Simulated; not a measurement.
# Nudged elastic band run: CH5AlO

Input file:

```yaml
crystal:
  periodic: [false, false, false]
  atoms:
    - { symbol: Al, position_ang: [0.584062, -0.023655, -0.088759] }
    - { symbol: C, position_ang: [0.995226, -0.073214, 1.828773] }
    - { symbol: H, position_ang: [0.133403, -0.341433, 2.460511] }
    - { symbol: H, position_ang: [1.804522, -0.796591, 2.030699] }
    - { symbol: H, position_ang: [1.367041, 0.911268, 2.163945] }
    - { symbol: H, position_ang: [1.65717, 0.275466, -1.223514] }
    - { symbol: O, position_ang: [-1.010358, -0.301948, -0.71315] }
    - { symbol: H, position_ang: [-1.752965, -0.496593, -0.134007] }
basis:
  gaussian: { orbitals: cc-pVDZ }
hamiltonian:
  xc: pbe0
neb:
  order_check: false
  images: 5
  f_tol: 0.03
  max_iterations: 60
  final_atoms:
    - { symbol: Al, position_ang: [-2.00180668, 0.8536933, -1.5785478] }
    - { symbol: C, position_ang: [1.68272756, -0.07804808, 1.65364409] }
    - { symbol: H, position_ang: [0.80497382, -0.04657412, 0.99331657] }
    - { symbol: H, position_ang: [1.60734003, -0.9344823, 2.33842656] }
    - { symbol: H, position_ang: [1.73392741, 0.84976727, 2.24003506] }
    - { symbol: H, position_ang: [2.59521442, -0.17663814, 1.04954177] }
    - { symbol: O, position_ang: [-1.33816341, -0.2490673, -0.43579494] }
    - { symbol: H, position_ang: [-1.30611215, -1.06535062, 0.06387669] }
  initial_path:
    images:
      - { positions_ang: [[0.584062, -0.023655, -0.088759], [0.995226, -0.073214, 1.828773], [0.133403, -0.341433, 2.460511], [1.804522, -0.796591, 2.030699], [1.367041, 0.911268, 2.163945], [1.65717, 0.275466, -1.223514], [-1.010358, -0.301948, -0.71315], [-1.752965, -0.496593, -0.134007]] }
      - { positions_ang: [[0.38994197, -0.01496944, -0.05940252], [1.13139744, -0.05025073, 1.77103318], [0.223034, -0.33084469, 2.31509623], [1.9256281, -0.77065135, 2.02941493], [1.45782905, 0.94577774, 2.11831188], [1.68921845, 0.18202905, -0.75880576], [-1.18635812, -0.19822367, -0.77315081], [-1.85258989, -0.60956691, -0.31799913]] }
      - { positions_ang: [[0.19582195, -0.00628388, -0.03004604], [1.26756889, -0.02728746, 1.71329335], [0.312665, -0.32025639, 2.16968145], [2.04673421, -0.7447117, 2.02813087], [1.5486171, 0.98028749, 2.07267875], [1.72126689, 0.08859209, -0.29409752], [-1.36235825, -0.09449934, -0.83315162], [-1.95221478, -0.72254081, -0.50199125]] }
      - { positions_ang: [[0.00170192, 0.00240168, -0.00068955], [1.40374033, -0.00432419, 1.65555353], [0.40229599, -0.30966808, 2.02426668], [2.16784031, -0.71877205, 2.0268468], [1.63940514, 1.01479723, 2.02704563], [1.75331534, -0.00484486, 0.17061072], [-1.53835837, 0.00922499, -0.89315243], [-2.05183967, -0.83551472, -0.68598338]] }
      - { positions_ang: [[-0.66613428, 0.28616555, -0.5266423], [1.49673608, -0.02889882, 1.65491705], [0.53652193, -0.22197009, 1.68061665], [1.98100688, -0.79067547, 2.13070672], [1.67091257, 0.95978725, 2.09804211], [2.03394837, -0.06210929, 0.46358774], [-1.47162672, -0.07687244, -0.74069994], [-1.80326383, -0.91212669, -0.43603002]] }
      - { positions_ang: [[-1.33397048, 0.56992942, -1.05259505], [1.58973182, -0.05347345, 1.65428057], [0.67074788, -0.13427211, 1.33696661], [1.79417345, -0.86257888, 2.23456664], [1.70241999, 0.90477726, 2.16903858], [2.31458139, -0.11937371, 0.75656475], [-1.40489506, -0.16296987, -0.58824744], [-1.55468799, -0.98873866, -0.18607667]] }
      - { positions_ang: [[-2.00180668, 0.8536933, -1.5785478], [1.68272756, -0.07804808, 1.65364409], [0.80497382, -0.04657412, 0.99331657], [1.60734003, -0.9344823, 2.33842656], [1.73392741, 0.84976727, 2.24003506], [2.59521442, -0.17663814, 1.04954177], [-1.33816341, -0.2490673, -0.43579494], [-1.30611215, -1.06535062, 0.06387669]] }
```

Run as:

```bash
$ dft run input.yaml --threads 2 --pin off --max-ram 3072MiB --backend cpu --events-out ev --progress --plain --runs-dir out
```

Output, in part (warnings, iteration lines):

```
NEB end point (image 0): max|allowed force component| = 1.165e-2 eV/Å (the criterion of neb.relax_end_points is 1.000e-2)
NEB end point (image 6): max|allowed force component| = 3.101e-3 eV/Å (the criterion of neb.relax_end_points is 1.000e-2)
NEB iter   1: max|band force component| = 2.208e2 eV/Å  barrier→ = 58.5494 eV  barrier← = 58.1954 eV  Δτ_max = 0.2000 Å  (170 SCF iters)
NEB iter   2: max|band force component| = 9.987e1 eV/Å  barrier→ = 22.4917 eV  barrier← = 22.1377 eV  Δτ_max = 0.2000 Å  (139 SCF iters)
NEB iter   3: max|band force component| = 4.374e1 eV/Å  barrier→ = 10.0279 eV  barrier← = 9.6739 eV  Δτ_max = 0.2000 Å  (138 SCF iters)
NEB iter   4: max|band force component| = 1.919e1 eV/Å  barrier→ = 4.2311 eV  barrier← = 3.8771 eV  Δτ_max = 0.2000 Å  (135 SCF iters)
NEB iter   5: max|band force component| = 1.020e1 eV/Å  barrier→ = 4.3606 eV  barrier← = 4.0066 eV  Δτ_max = 0.2000 Å  (146 SCF iters)
NEB iter   6: max|band force component| = 5.296e0 eV/Å  barrier→ = 4.2630 eV  barrier← = 3.9090 eV  Δτ_max = 0.2000 Å  (144 SCF iters)
NEB iter   7: max|band force component| = 3.023e0 eV/Å  barrier→ = 3.6760 eV  barrier← = 3.3220 eV  Δτ_max = 0.2000 Å  (140 SCF iters)
NEB iter   8: max|band force component| = 4.095e0 eV/Å  barrier→ = 3.0142 eV  barrier← = 2.6602 eV  Δτ_max = 0.1034 Å  (138 SCF iters)
NEB iter   9: max|band force component| = 3.693e0 eV/Å  barrier→ = 2.4296 eV  barrier← = 2.0756 eV  Δτ_max = 0.1017 Å  (134 SCF iters)
NEB iter  10: max|band force component| = 3.408e0 eV/Å  barrier→ = 2.0561 eV  barrier← = 1.7021 eV  Δτ_max = 0.0998 Å  (135 SCF iters)
NEB iter  11: max|band force component| = 2.532e0 eV/Å  barrier→ = 1.7150 eV  barrier← = 1.3610 eV  Δτ_max = 0.1964 Å  (135 SCF iters)
NEB iter  12: max|band force component| = 1.461e0 eV/Å  barrier→ = 1.8410 eV  barrier← = 1.4870 eV  Δτ_max = 0.1973 Å  (137 SCF iters)
NEB iter  13: max|band force component| = 2.147e0 eV/Å  barrier→ = 1.9423 eV  barrier← = 1.5883 eV  Δτ_max = 0.0993 Å  (128 SCF iters)
NEB iter  14: max|band force component| = 1.481e0 eV/Å  barrier→ = 2.1981 eV  barrier← = 1.8441 eV  Δτ_max = 0.1982 Å  (119 SCF iters)
NEB iter  15: max|band force component| = 1.510e0 eV/Å  barrier→ = 2.8916 eV  barrier← = 2.5376 eV  Δτ_max = 0.2000 Å  (129 SCF iters)
NEB iter  16: max|band force component| = 2.204e0 eV/Å  barrier→ = 3.5341 eV  barrier← = 3.1801 eV  Δτ_max = 0.1962 Å  (131 SCF iters)
NEB iter  17: max|band force component| = 2.250e0 eV/Å  barrier→ = 4.0282 eV  barrier← = 3.6742 eV  Δτ_max = 0.1913 Å  (130 SCF iters)
NEB iter  18: max|band force component| = 1.879e0 eV/Å  barrier→ = 4.0958 eV  barrier← = 3.7418 eV  Δτ_max = 0.1954 Å  (131 SCF iters)
NEB iter  19: max|band force component| = 1.250e0 eV/Å  barrier→ = 3.6984 eV  barrier← = 3.3444 eV  Δτ_max = 0.2000 Å  (135 SCF iters)
NEB iter  20: max|band force component| = 1.523e0 eV/Å  barrier→ = 3.0047 eV  barrier← = 2.6507 eV  Δτ_max = 0.1002 Å  (138 SCF iters)
NEB iter  21: max|band force component| = 9.779e-1 eV/Å  barrier→ = 2.6472 eV  barrier← = 2.2933 eV  Δτ_max = 0.1897 Å  (125 SCF iters)
NEB iter  22: max|band force component| = 9.648e-1 eV/Å  barrier→ = 1.8870 eV  barrier← = 1.5330 eV  Δτ_max = 0.1003 Å  (127 SCF iters)
NEB iter  23: max|band force component| = 9.524e-1 eV/Å  barrier→ = 1.6204 eV  barrier← = 1.2664 eV  Δτ_max = 0.1000 Å  (117 SCF iters)
NEB iter  24: max|band force component| = 7.365e-1 eV/Å  barrier→ = 1.3601 eV  barrier← = 1.0061 eV  Δτ_max = 0.1986 Å  (121 SCF iters)
NEB iter  25: max|band force component| = 5.366e-1 eV/Å  barrier→ = 1.0666 eV  barrier← = 0.7127 eV  Δτ_max = 0.1983 Å  (125 SCF iters)
NEB iter  26: max|band force component| = 1.201e0 eV/Å  barrier→ = 0.7756 eV  barrier← = 0.4216 eV  CI = image 2  Δτ_max = 0.1908 Å  (119 SCF iters)
NEB iter  27: max|band force component| = 2.108e0 eV/Å  barrier→ = 1.3624 eV  barrier← = 1.0084 eV  CI = image 2  Δτ_max = 0.1997 Å  (123 SCF iters)
NEB iter  28: max|band force component| = 2.374e0 eV/Å  barrier→ = 1.8648 eV  barrier← = 1.5108 eV  CI = image 2  Δτ_max = 0.1987 Å  (123 SCF iters)
NEB iter  29: max|band force component| = 2.302e0 eV/Å  barrier→ = 2.2389 eV  barrier← = 1.8849 eV  CI = image 2  Δτ_max = 0.2000 Å  (122 SCF iters)
NEB iter  30: max|band force component| = 2.339e0 eV/Å  barrier→ = 2.4516 eV  barrier← = 2.0976 eV  CI = image 2  Δτ_max = 0.1881 Å  (126 SCF iters)
NEB iter  31: max|band force component| = 2.211e0 eV/Å  barrier→ = 2.3802 eV  barrier← = 2.0262 eV  CI = image 2  Δτ_max = 0.2000 Å  (123 SCF iters)
NEB iter  32: max|band force component| = 2.432e0 eV/Å  barrier→ = 1.7903 eV  barrier← = 1.4363 eV  CI = image 2  Δτ_max = 0.2000 Å  (124 SCF iters)
NEB iter  33: max|band force component| = 2.547e0 eV/Å  barrier→ = 1.1498 eV  barrier← = 0.7958 eV  CI = image 2  Δτ_max = 0.1975 Å  (129 SCF iters)
NEB iter  34: max|band force component| = 2.286e0 eV/Å  barrier→ = 1.3363 eV  barrier← = 0.9823 eV  CI = image 2  Δτ_max = 0.2000 Å  (125 SCF iters)
NEB iter  35: max|band force component| = 1.754e0 eV/Å  barrier→ = 0.9824 eV  barrier← = 0.6284 eV  CI = image 2  Δτ_max = 0.2000 Å  (121 SCF iters)
NEB iter  36: max|band force component| = 1.211e0 eV/Å  barrier→ = 0.8818 eV  barrier← = 0.5278 eV  CI = image 2  Δτ_max = 0.2000 Å  (119 SCF iters)
NEB iter  37: max|band force component| = 1.217e0 eV/Å  barrier→ = 0.6774 eV  barrier← = 0.3234 eV  CI = image 3  Δτ_max = 0.2000 Å  (115 SCF iters)
NEB iter  38: max|band force component| = 1.203e0 eV/Å  barrier→ = 0.8723 eV  barrier← = 0.5183 eV  CI = image 3  Δτ_max = 0.1000 Å  (122 SCF iters)
NEB iter  39: max|band force component| = 1.375e0 eV/Å  barrier→ = 0.9480 eV  barrier← = 0.5940 eV  CI = image 3  Δτ_max = 0.2000 Å  (122 SCF iters)
NEB iter  40: max|band force component| = 1.969e0 eV/Å  barrier→ = 1.3074 eV  barrier← = 0.9535 eV  CI = image 3  Δτ_max = 0.2000 Å  (123 SCF iters)
NEB iter  41: max|band force component| = 1.888e0 eV/Å  barrier→ = 1.3520 eV  barrier← = 0.9980 eV  CI = image 3  Δτ_max = 0.1926 Å  (117 SCF iters)
NEB iter  42: max|band force component| = 1.681e0 eV/Å  barrier→ = 1.2953 eV  barrier← = 0.9413 eV  CI = image 3  Δτ_max = 0.1858 Å  (122 SCF iters)
NEB iter  43: max|band force component| = 1.322e0 eV/Å  barrier→ = 1.1895 eV  barrier← = 0.8356 eV  CI = image 3  Δτ_max = 0.1887 Å  (123 SCF iters)
NEB iter  44: max|band force component| = 1.171e0 eV/Å  barrier→ = 1.1415 eV  barrier← = 0.7875 eV  CI = image 3  Δτ_max = 0.1910 Å  (123 SCF iters)
NEB iter  45: max|band force component| = 1.165e0 eV/Å  barrier→ = 1.1777 eV  barrier← = 0.8237 eV  CI = image 3  Δτ_max = 0.2000 Å  (127 SCF iters)
NEB iter  46: max|band force component| = 1.222e0 eV/Å  barrier→ = 1.4384 eV  barrier← = 1.0844 eV  CI = image 3  Δτ_max = 0.1983 Å  (125 SCF iters)
NEB iter  47: max|band force component| = 1.138e0 eV/Å  barrier→ = 1.3455 eV  barrier← = 0.9915 eV  CI = image 3  Δτ_max = 0.2000 Å  (125 SCF iters)
NEB iter  48: max|band force component| = 1.425e0 eV/Å  barrier→ = 1.3318 eV  barrier← = 0.9779 eV  CI = image 3  Δτ_max = 0.1967 Å  (123 SCF iters)
NEB iter  49: max|band force component| = 2.075e0 eV/Å  barrier→ = 1.5721 eV  barrier← = 1.2181 eV  CI = image 3  Δτ_max = 0.1917 Å  (120 SCF iters)
NEB iter  50: max|band force component| = 1.942e0 eV/Å  barrier→ = 1.6068 eV  barrier← = 1.2528 eV  CI = image 3  Δτ_max = 0.1993 Å  (122 SCF iters)
NEB iter  51: max|band force component| = 1.789e0 eV/Å  barrier→ = 1.6935 eV  barrier← = 1.3395 eV  CI = image 3  Δτ_max = 0.1874 Å  (121 SCF iters)
NEB iter  52: max|band force component| = 1.782e0 eV/Å  barrier→ = 1.5495 eV  barrier← = 1.1955 eV  CI = image 3  Δτ_max = 0.1898 Å  (119 SCF iters)
NEB iter  53: max|band force component| = 2.227e0 eV/Å  barrier→ = 1.6341 eV  barrier← = 1.2801 eV  CI = image 3  Δτ_max = 0.1920 Å  (124 SCF iters)
NEB iter  54: max|band force component| = 1.903e0 eV/Å  barrier→ = 1.7056 eV  barrier← = 1.3516 eV  CI = image 3  Δτ_max = 0.1963 Å  (113 SCF iters)
NEB iter  55: max|band force component| = 2.091e0 eV/Å  barrier→ = 1.8227 eV  barrier← = 1.4687 eV  CI = image 3  Δτ_max = 0.1856 Å  (125 SCF iters)
NEB iter  56: max|band force component| = 2.441e0 eV/Å  barrier→ = 1.8471 eV  barrier← = 1.4931 eV  CI = image 3  Δτ_max = 0.1977 Å  (121 SCF iters)
NEB iter  57: max|band force component| = 2.838e0 eV/Å  barrier→ = 1.9430 eV  barrier← = 1.5890 eV  CI = image 3  Δτ_max = 0.1902 Å  (125 SCF iters)
NEB iter  58: max|band force component| = 2.551e0 eV/Å  barrier→ = 1.9485 eV  barrier← = 1.5945 eV  CI = image 3  Δτ_max = 0.1923 Å  (119 SCF iters)
NEB iter  59: max|band force component| = 2.763e0 eV/Å  barrier→ = 1.9318 eV  barrier← = 1.5778 eV  CI = image 3  Δτ_max = 0.2000 Å  (123 SCF iters)
NEB iter  60: max|band force component| = 2.650e0 eV/Å  barrier→ = 1.5445 eV  barrier← = 1.1905 eV  CI = image 3  Δτ_max = 0.1980 Å  (126 SCF iters)
Error: NEB band did not converge after 60 iterations: max|band force component| = 2.65e0 eV/Å (threshold 3.0e-2); raise `neb.max_iterations` in a new run, which can start from the last band evaluated (`neb.initial_path`, with `crystal.atoms` and `neb.final_atoms` set to its first and last images), …
```

The run ended unconverged. The band didn't meet its force threshold, so its energies are provisional: the largest band force was still 2.65 eV/Å, and over the last iterations the top moved between 1.54 and 1.95 eV. Neighbouring images lie up to 2.9 Å apart, so the band is torn or far too coarse. Inner images lie below an end point, which means an intermediate or an end that isn't the lowest structure nearby. The orbitals stay closed-shell, which can raise the energy where a bond breaks towards radicals; this wasn't checked here.

Final band (atoms are numbered from 1 in the order of the input):

```
image  path coordinate (Å)  energy (eV)  Al1–C2 (Å)  Al1–H6 (Å)  C2–H6 (Å)
    0                 0.00         0.00        1.96        1.59       3.14
    1                 2.92        -0.02        1.95        1.60       3.16
    2                 5.84         0.11        1.97        1.58       2.91
    3                 8.77         1.54        3.40        2.31       1.10
    4                11.59         0.41        4.10        3.31       1.10
    5                14.42         0.36        4.94        5.16       1.10
    6                17.25         0.35        4.99        5.39       1.10
```

Run time: 5.7 min on 2 threads of Arm Neoverse V1 (shared host), peak memory 0.15 GiB.
